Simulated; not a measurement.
The input, for the program:

```yaml
crystal:
  periodic: [false, false, false]
  atoms:
    - {symbol: Ge, position_ang: [0.000000, 0.000000, 0.242702]}
    - {symbol: C, position_ang: [0.000000, 0.000000, -1.661850]}
    - {symbol: H, position_ang: [0.000000, 1.251837, 1.155877]}
    - {symbol: H, position_ang: [0.000000, -1.251837, 1.155877]}
basis:
  gaussian: {orbitals: STO-3G}
total_charge: 1
magnetization: {spin_polarized: false, initial_magnetization: 3}
correlation: {method: fic_mrcisd_q, electrons: valence, active_space: {window: {electrons: 3, orbitals: 7}, states: [{multiplicity: 4, weights: [1, 1, 1]}]}}
```

```sh
$ dft run in.yaml --threads 1 --pin off --events-out ev --progress --plain --max-ram 2393MiB
```

The program prints:

```
341 factors; integrals over basis functions are off by at most 3.5e-8 eV
mean field evaluation 1: about -56868.2210 eV, gradient 9.0e0 eV
mean field evaluation 2: about -56868.2361 eV, gradient 9.0e0 eV
mean field evaluation 4: about -56869.9463 eV, gradient 3.1e0 eV
mean field evaluation 8: about -56870.1813 eV, gradient 5.3e-4 eV
mean field -56870.18083524 eV, -2089.9405977019 hartree, gradient 3.5e-6 eV, S^2 3.750000; 0 other end points of the search recorded, 0 dependent functions left out
reference -56870.18083524 eV, -2089.9405977019 hartree; 21, 18 occupied and 4, 7 virtual orbitals, 341 factors
state -56869.84674499 eV, -2089.9283201118 hartree
state -56866.40726107 eV, -2089.8019214091 hartree
state -56865.08662582 eV, -2089.7533889588 hartree
contracted CI cycle   1: correlation 0.00000000 eV, 0.0000000000 hartree, residual 8.20e0 eV
contracted CI cycle   2: correlation -1.98666117 eV, -0.0730084515 hartree, residual 2.43e0 eV
contracted CI cycle   3: correlation -2.14709108 eV, -0.0789041417 hartree, residual 5.75e-1 eV
contracted CI cycle   4: correlation -2.15487623 eV, -0.0791902407 hartree, residual 1.63e-1 eV
contracted CI cycle   5: correlation -2.15554200 eV, -0.0792147074 hartree, residual 4.86e-2 eV
contracted CI cycle   6: correlation -2.15560098 eV, -0.0792168748 hartree, residual 1.33e-2 eV
...
state -56869.84674499 eV, -2089.9283201118 hartree; corrected -56872.17991892 eV, -2090.0140626723 hartree
...
state -56866.40726107 eV, -2089.8019214091 hartree; corrected -56868.83640926 eV, -2089.8911909586 hartree
contracted CI cycle   1: correlation 0.00000000 eV, 0.0000000000 hartree, residual 7.95e0 eV
contracted CI cycle   2: correlation -2.09062046 eV, -0.0768288848 hartree, residual 2.37e0 eV
contracted CI cycle   3: correlation -2.27869898 eV, -0.0837406429 hartree, residual 7.49e-1 eV
contracted CI cycle   4: correlation -2.30035020 eV, -0.0845363105 hartree, residual 3.76e-1 eV
contracted CI cycle   5: correlation -2.30532988 eV, -0.0847193106 hartree, residual 1.62e-1 eV
contracted CI cycle   6: correlation -2.30602618 eV, -0.0847448992 hartree, residual 4.90e-2 eV
contracted CI cycle   7: correlation -2.30609451 eV, -0.0847474101 hartree, residual 1.87e-2 eV
contracted CI cycle   8: correlation -2.30610358 eV, -0.0847477433 hartree, residual 7.22e-3 eV
contracted CI cycle   9: correlation -2.30610480 eV, -0.0847477882 hartree, residual 2.10e-3 eV
contracted CI cycle  10: correlation -2.30610494 eV, -0.0847477934 hartree, residual 7.95e-4 eV
state -56865.08662582 eV, -2089.7533889588 hartree; corrected -56867.68779489 eV, -2089.8489801590 hartree
Total energy: -56869.56804103 eV, -2089.9180779300 hartree
```

Natural occupations, averaged over the states: 0.9829 0.6754 0.6646 0.6579 0.0171 0.0020 0.0000.

The total printed last is the weighted mean of the 3 states, 2.612 eV above the lowest of them, and is no single state's energy. Before any correction even the lowest state lies above the reference determinant, by 0.33 eV, so the averaged orbitals or the space serve it badly.

Ran on 1 thread of Intel Xeon Platinum 8488C, shared host: 1.8 s wall, 0.13 GiB peak host memory.
